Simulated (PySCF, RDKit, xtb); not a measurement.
# BPH2S: from the formula to a structure, part 2 of 3

Task: start from the formula BPH2S, draw up candidate structures, narrow them down in stages, and characterise the one that lies lowest at 298.15 K.

xtb, the unnamed code and PySCF; isolated molecules.

### Step 7. Harmonic analysis of the finalists

The lowest few go on as finalists. In this search the thermal terms come from GFN2-xTB at its own nearest minimum. The first, c856a:

start.xyz reads:

```xyz
5
c856a
B      0.089391    -0.210698     0.980088
P      1.331747    -0.535508     2.368089
S     -0.884133    -0.005270    -0.292867
H      0.343651    -0.970345     3.304012
H      1.342015     0.816927     2.828660
```

Run with:

```bash
$ xtb start.xyz --gfn 2 --ohess tight
```

The program printed (excerpt; [...] marks lines left out):

```text
[...]
         ::                     SUMMARY                     ::
         :::::::::::::::::::::::::::::::::::::::::::::::::::::
         :: total energy              -8.009805561399 Eh    ::
         :: gradient norm              0.000167608147 Eh/a0 ::
         :: HOMO-LUMO gap              3.786122337197 eV    ::
         ::.................................................::
         :: SCC energy                -8.079026230458 Eh    ::
         :: -> isotropic ES            0.024382851353 Eh    ::
         :: -> anisotropic ES          0.001072183615 Eh    ::
         :: -> anisotropic XC          0.001640227583 Eh    ::
         :: -> dispersion             -0.002833897359 Eh    ::
         :: repulsion energy           0.069220669059 Eh    ::
         :: add. restraining           0.000000000000 Eh    ::
         :: total charge               0.000000000000 e     ::
         :::::::::::::::::::::::::::::::::::::::::::::::::::::
[...]
          | TOTAL ENERGY               -8.009805561399 Eh   |
          | TOTAL ENTHALPY             -7.982872560829 Eh   |
          | TOTAL FREE ENERGY          -8.015139962904 Eh   |
          | GRADIENT NORM               0.000167617572 Eh/α |
[...]
```

### Step 8. Thermal terms of the finalists

As xtb prints them, at 298.15 K, with its own treatment of low modes:

```
label     SMILES     spin  lowest mode (cm⁻¹)  zero-point (kcal/mol)  G − E (kcal/mol)
c856a       PB=S  singlet                 199                   13.5              -3.3
c404a  B1[P@H]S1  singlet                 449                   13.9              -2.6
c182a       P=BS  singlet                 183                   12.5              -4.5
```

### Step 9. Last filter: a higher level

Single points at CCSD(T)/def2-TZVP on the refined geometries decide the order.

c856a, CCSD(T)/def2-TZVP:

run.py reads:

```python
from pyscf import gto, scf, cc

mol = gto.M(
    atom='''
B    0.089391  -0.210698   0.980088
P    1.331747  -0.535508   2.368089
S   -0.884133  -0.005270  -0.292867
H    0.343651  -0.970345   3.304012
H    1.342015   0.816927   2.828660
''',
    spin=0,
    max_memory=3720,
    verbose=3,
    basis='def2-tzvp',
)

calc0 = scf.RHF(mol)
calc0.max_cycle = 100
calc0.conv_tol = 1e-09
calc0.kernel()
if not calc0.converged:
    calc0 = calc0.newton().run(calc0.mo_coeff, calc0.mo_occ)

mycc = cc.CCSD(calc0, frozen=11)
mycc.kernel()
e_t = mycc.ccsd_t()
e_final = mycc.e_tot + e_t
print('Final energy', e_final)
```

Run with:

```bash
$ OMP_NUM_THREADS=2 python run.py
```

The program printed:

```text
converged SCF energy = -764.168936985191
E(CCSD) = -764.6102228887363  E_corr = -0.4412859035452606
CCSD(T) correction = -0.024612758330945
Final energy -764.6348356470672
```

Run time: 27 s. Hardware: 2 threads of Arm Neoverse V2, shared host; peak memory 0.9 GiB.

### Step 10. c404a at CCSD(T)/def2-TZVP

geometry.xyz reads:

```xyz
5
BH2PS
B      0.750237    -0.715029     1.364693
P      0.148106     1.044923     1.812896
S     -0.940996    -0.909706     1.748063
H      1.670919    -1.387908     1.013438
H      0.563843     1.000608     3.189734
```

job.py reads:

```python
from pyscf import gto, scf, cc

mol = gto.M(
    atom='geometry.xyz',
    max_memory=3720,
    verbose=3,
    charge=0,
    spin=0,
    basis='def2-tzvp',
)

hf = scf.RHF(mol)
hf.max_cycle = 100
hf.conv_tol = 1e-09
hf.kernel()
if not hf.converged:
    hf = hf.newton().run(hf.mo_coeff, hf.mo_occ)

mycc = cc.CCSD(hf, frozen=11)
mycc.kernel()
e_t = mycc.ccsd_t()
e_final = mycc.e_tot + e_t
print('E(%s) = %.9f' % ('CCSD(T)', e_final))
```

Run with:

```bash
$ OMP_NUM_THREADS=2 python job.py
```

The program printed:

```text
converged SCF energy = -764.148572993194
E(CCSD) = -764.5943939541608  E_corr = -0.4458209609670722
CCSD(T) correction = -0.0251874739626393
E(CCSD(T)) = -764.619581428
```

Run time: 27 s. Hardware: 2 threads of Arm Neoverse V2, shared host; peak memory 0.91 GiB.

### Step 11. Putting it together

Energies in kcal/mol from c856a; G adds the thermal terms to the CCSD(T)/def2-TZVP energy. The columns left of the relaxed level are at the tight-binding geometries.

```
label     SMILES     spin  GFN2-xTB  HF/STO-3G  r2SCAN-D4/def2-SVP  B3LYP-D4/def2-SVP  HF/def2-TZVP  MP2/def2-TZVP  CCSD(T)/def2-TZVP     G  share at equilibrium     T1
c856a       PB=S  singlet       0.0        0.0                 0.0                0.0           0.0            0.0                0.0   0.0               100.0 %  0.019
c404a  B1[P@H]S1  singlet      -6.8       11.3                10.4               11.7          12.8            8.9                9.6  10.3               < 0.1 %  0.018
c182a       P=BS  singlet      25.0       42.8                24.1               24.1          27.2           25.6               24.4  23.2               < 0.1 %  0.019
```

Lowest found: c856a, `PB=S`, a singlet. Bond lengths: B1–P2 1.891 Å, B1–S3 1.616 Å, P2–H4 1.429 Å, P2–H5 1.429 Å. Angles: P2–B1–S3 174.9°, B1–P2–H4 94.5°, B1–P2–H5 94.5°, H4–P2–H5 94.7°.

```xyz
5

B     0.0894   -0.2107    0.9801
P     1.3317   -0.5355    2.3681
S    -0.8841   -0.0053   -0.2929
H     0.3437   -0.9703    3.3040
H     1.3420    0.8169    2.8287
```

### Step 12. Density, orbitals and dipole (PBE0/def2-TZVPD)

start.xyz: that of step 7 with these lines changed.

```diff
@@ -1,3 +1,3 @@
 5
-c856a
+BH2PS
 B      0.089391    -0.210698     0.980088
```

input.py reads:

```python
from pyscf import gto, dft

mol = gto.Mole()
mol.atom = 'start.xyz'
mol.basis = 'def2-tzvpd'
mol.verbose = 3
mol.spin = 0
mol.max_memory = 3720
mol.charge = 0
mol.build()

myscf = dft.RKS(mol, xc='pbe0')
myscf = myscf.density_fit(auxbasis='def2-universal-jkfit')
myscf.grids.level = 3
myscf.conv_tol = 1e-09
myscf.max_cycle = 100
myscf.kernel()
if not myscf.converged:
    myscf = myscf.newton().run(myscf.mo_coeff, myscf.mo_occ)

e_tot = myscf.e_tot
print('E = %.10f Eh' % e_tot)
grad = myscf.nuc_grad_method().kernel()
myscf.analyze()
```

Run with:

```bash
$ OMP_NUM_THREADS=2 python input.py
```

The program printed:

```text
converged SCF energy = -765.339434515034
E = -765.3394345150 Eh
--------------- DFRKS gradients ---------------
         x                y                z
0 B     0.0021110281    -0.0004510415     0.0027743204
1 P     0.0037596319    -0.0023018602    -0.0007601114
2 S    -0.0044499757     0.0008905839    -0.0059921119
3 H    -0.0020425113    -0.0014420290     0.0026167646
4 H     0.0006075602     0.0032930101     0.0013541467
----------------------------------------------
**** MO energy ****
MO #1   energy= -89.0147253542423  occ= 2
MO #2   energy= -77.2345115017319  occ= 2
MO #3   energy= -7.9962454148643   occ= 2
MO #4   energy= -6.84652697257276  occ= 2
MO #5   energy= -6.63330357736483  occ= 2
MO #6   energy= -5.92902827817892  occ= 2
MO #7   energy= -5.92899140976183  occ= 2
MO #8   energy= -5.92838661864156  occ= 2
MO #9   energy= -4.76873970310397  occ= 2
MO #10  energy= -4.76832720649729  occ= 2
MO #11  energy= -4.76526938863024  occ= 2
MO #12  energy= -0.743958004884121 occ= 2
MO #13  energy= -0.689787242512036 occ= 2
MO #14  energy= -0.446864206815347 occ= 2
MO #15  energy= -0.429691847839123 occ= 2
MO #16  energy= -0.381513905954655 occ= 2
MO #17  energy= -0.329216678928447 occ= 2
MO #18  energy= -0.304966610555358 occ= 2
MO #19  energy= -0.290278613122944 occ= 2
MO #20  energy= -0.0610845658490441 occ= 0
MO #21  energy= -0.044918230102391 occ= 0
MO #22  energy= -0.0115392822266607 occ= 0
MO #23  energy= 0.0187780533224478 occ= 0
MO #24  energy= 0.0195502031403424 occ= 0
MO #25  energy= 0.0321033240129516 occ= 0
MO #26  energy= 0.0430984351754727 occ= 0
MO #27  energy= 0.0457097262999985 occ= 0
MO #28  energy= 0.0651815268139799 occ= 0
MO #29  energy= 0.0769070074258152 occ= 0
MO #30  energy= 0.0932886684530338 occ= 0
MO #31  energy= 0.100246443716405  occ= 0
MO #32  energy= 0.105338610168505  occ= 0
MO #33  energy= 0.129308476147125  occ= 0
MO #34  energy= 0.134240556772374  occ= 0
MO #35  energy= 0.145819225190554  occ= 0
MO #36  energy= 0.170364848712421  occ= 0
MO #37  energy= 0.173046322952584  occ= 0
MO #38  energy= 0.178882406976941  occ= 0
MO #39  energy= 0.189057578066882  occ= 0
MO #40  energy= 0.211955026221805  occ= 0
MO #41  energy= 0.217128485759964  occ= 0
MO #42  energy= 0.218513590806823  occ= 0
MO #43  energy= 0.224846397492593  occ= 0
MO #44  energy= 0.242011357517435  occ= 0
MO #45  energy= 0.245514027757802  occ= 0
MO #46  energy= 0.249587006895083  occ= 0
MO #47  energy= 0.250905021748407  occ= 0
MO #48  energy= 0.252636952858571  occ= 0
MO #49  energy= 0.265669354746714  occ= 0
MO #50  energy= 0.309607208894001  occ= 0
MO #51  energy= 0.330473360417863  occ= 0
MO #52  energy= 0.340750689928588  occ= 0
MO #53  energy= 0.357761592545595  occ= 0
MO #54  energy= 0.362831609381606  occ= 0
MO #55  energy= 0.370518784560638  occ= 0
MO #56  energy= 0.385916098714259  occ= 0
MO #57  energy= 0.406475273087295  occ= 0
MO #58  energy= 0.413104162543387  occ= 0
MO #59  energy= 0.429999498841487  occ= 0
MO #60  energy= 0.448253834454874  occ= 0
MO #61  energy= 0.449927344911327  occ= 0
MO #62  energy= 0.47221513582217   occ= 0
MO #63  energy= 0.483581765241757  occ= 0
MO #64  energy= 0.48431142517374   occ= 0
MO #65  energy= 0.559137881181969  occ= 0
MO #66  energy= 0.563368643123062  occ= 0
MO #67  energy= 0.574657721127192  occ= 0
MO #68  energy= 0.582684243210236  occ= 0
MO #69  energy= 0.607683865467883  occ= 0
MO #70  energy= 0.611924898605647  occ= 0
MO #71  energy= 0.624468964902622  occ= 0
MO #72  energy= 0.631756780919325  occ= 0
MO #73  energy= 0.641542007029459  occ= 0
MO #74  energy= 0.703032243367993  occ= 0
MO #75  energy= 0.748772203186729  occ= 0
MO #76  energy= 0.838669458214113  occ= 0
MO #77  energy= 0.875532835357781  occ= 0
MO #78  energy= 0.968868899567527  occ= 0
MO #79  energy= 0.975027986004818  occ= 0
MO #80  energy= 1.02337138205634   occ= 0
MO #81  energy= 1.02744912174568   occ= 0
MO #82  energy= 1.04296759068128   occ= 0
MO #83  energy= 1.14124921568477   occ= 0
MO #84  energy= 1.17422925672868   occ= 0
MO #85  energy= 1.24331056462134   occ= 0
MO #86  energy= 1.27165567320726   occ= 0
MO #87  energy= 1.2889842186514    occ= 0
MO #88  energy= 1.32322501717907   occ= 0
MO #89  energy= 1.3300074165155    occ= 0
MO #90  energy= 1.33011094841757   occ= 0
MO #91  energy= 1.35505457010734   occ= 0
MO #92  energy= 1.38662674510374   occ= 0
MO #93  energy= 1.45137214985574   occ= 0
MO #94  energy= 1.49205175760662   occ= 0
MO #95  energy= 1.57452731443187   occ= 0
MO #96  energy= 1.57472419463911   occ= 0
MO #97  energy= 1.58188162583818   occ= 0
MO #98  energy= 1.59402721288866   occ= 0
MO #99  energy= 1.5945689199819    occ= 0
MO #100 energy= 1.6256408190298    occ= 0
MO #101 energy= 1.65141339861726   occ= 0
MO #102 energy= 1.6667826381396    occ= 0
MO #103 energy= 1.68140290488407   occ= 0
MO #104 energy= 1.70485793404112   occ= 0
MO #105 energy= 1.7416255358373    occ= 0
MO #106 energy= 1.75609495326756   occ= 0
MO #107 energy= 1.7742842605688    occ= 0
MO #108 energy= 1.78922298099607   occ= 0
MO #109 energy= 1.80188462678678   occ= 0
MO #110 energy= 1.81688096933742   occ= 0
MO #111 energy= 1.88537056607791   occ= 0
MO #112 energy= 1.89426811451097   occ= 0
MO #113 energy= 1.91014978589557   occ= 0
MO #114 energy= 1.92819931176277   occ= 0
MO #115 energy= 1.93835455658365   occ= 0
MO #116 energy= 2.05878977411723   occ= 0
MO #117 energy= 2.06526084887338   occ= 0
MO #118 energy= 2.0976079696223    occ= 0
MO #119 energy= 2.1114736883361    occ= 0
MO #120 energy= 2.12956463405417   occ= 0
MO #121 energy= 2.17821626866449   occ= 0
MO #122 energy= 2.28665549338665   occ= 0
MO #123 energy= 2.34428001958715   occ= 0
MO #124 energy= 2.37611440225629   occ= 0
MO #125 energy= 2.48172305717301   occ= 0
MO #126 energy= 2.53419493663235   occ= 0
MO #127 energy= 2.55495690490648   occ= 0
MO #128 energy= 2.64936039461876   occ= 0
MO #129 energy= 2.81390560788578   occ= 0
MO #130 energy= 2.89265468534338   occ= 0
MO #131 energy= 2.91778989093361   occ= 0
MO #132 energy= 2.93268523407179   occ= 0
MO #133 energy= 2.95710710275936   occ= 0
MO #134 energy= 2.97355220142157   occ= 0
MO #135 energy= 3.35422151333669   occ= 0
MO #136 energy= 7.47828932035834   occ= 0
MO #137 energy= 7.49149087495652   occ= 0
MO #138 energy= 7.86228675596297   occ= 0
MO #139 energy= 9.10374735218436   occ= 0
MO #140 energy= 9.10499192783486   occ= 0
MO #141 energy= 9.69951490530502   occ= 0
MO #142 energy= 14.3224894454072   occ= 0
MO #143 energy= 14.9059936079837   occ= 0
MO #144 energy= 19.752711293041    occ= 0
 ** Mulliken atomic charges  **
charge of    0B =     -0.11989
charge of    1P =      0.04929
charge of    2S =     -0.01873
charge of    3H =      0.04466
charge of    4H =      0.04467
Dipole moment(X, Y, Z, Debye):  0.84337,  0.04693,  1.94823
```

Wall time 9.3 s (2 threads of Arm Neoverse V2, shared host); peak memory 1.3 GiB.

### Step 13. Electronic excitations (TD-B3LYP/def2-SVPD)

An in-house driver calls PySCF's response routines at TD-B3LYP/def2-SVPD; it has no typed input.

The program printed:

```text
coarse grid: 5576 points
cycle   1  E = -765.3147823921  dE =  1.518e-01  |g| = 2.322e-01  |ddm| = 2.644e+00
cycle   2  E = -765.2578550400  dE =  5.693e-02  |g| = 4.770e-01  |ddm| = 9.055e-01
cycle   3  E = -765.3336991868  dE = -7.584e-02  |g| = 7.815e-02  |ddm| = 5.911e-01
cycle   4  E = -765.3358067143  dE = -2.108e-03  |g| = 2.130e-02  |ddm| = 1.158e-01
cycle   5  E = -765.3359624903  dE = -1.558e-04  |g| = 4.997e-03  |ddm| = 3.018e-02
cycle   6  E = -765.3359723603  dE = -9.870e-06  |g| = 5.085e-04  |ddm| = 1.047e-02
final grid: 45624 points
cycle   7  E = -765.4131929372  dE = -3.519e-06  |g| = 6.618e-04  |ddm| = 2.561e-02
cycle   8  E = -765.4131924695  dE =  4.677e-07  |g| = 1.333e-03  |ddm| = 2.404e-03
cycle   9  E = -765.4131930767  dE = -6.072e-07  |g| = 1.232e-04  |ddm| = 1.601e-03
cycle  10  E = -765.4131930817  dE = -5.054e-09  |g| = 3.325e-05  |ddm| = 1.837e-04
cycle  11  E = -765.4131930821  dE = -4.140e-10  |g| = 6.765e-06  |ddm| = 5.626e-05
converged SCF energy = -765.4131930821

Static polarisability (au): isotropic 63.622, principal 49.766 50.000 91.100

Singlet excitations
state   eV       nm        f      main configurations
  1   4.5957    269.8   0.00085   H->L 0.96
  2   5.0714    244.5   0.00161   H-1->L 0.51, H->L+1 0.45
  3   5.3079    233.6   0.00046   H-1->L+1 0.96
  4   5.6429    219.7   0.00297   H-2->L 0.96
  5   6.2483    198.4   0.17298   H->L+2 0.32, H-2->L+1 0.27, H->L+1 0.26
  6   6.4675    191.7   0.13670   H->L+2 0.65, H-2->L+1 0.23
  7   6.8328    181.5   0.02946   H-1->L+2 0.99
  8   7.0708    175.3   0.26795   H-2->L+1 0.31, H-1->L 0.21, H-1->L+3 0.14

Triplet excitations (Tamm-Dancoff, eV): 4.0782 4.2352 4.4556
```

Run time: 2.6 s. Hardware: 2 threads of Arm Neoverse V2, shared host; peak memory 0.29 GiB.

The roots found:

```
excited state  energy (eV)  strength
            1        4.596    0.0008
            2        5.071    0.0016
            3        5.308    0.0005
            4        5.643    0.0030
            5        6.248    0.1730
            6        6.468    0.1367
            7        6.833    0.0295
            8        7.071    0.2680
```

[end of part 2 of 3]
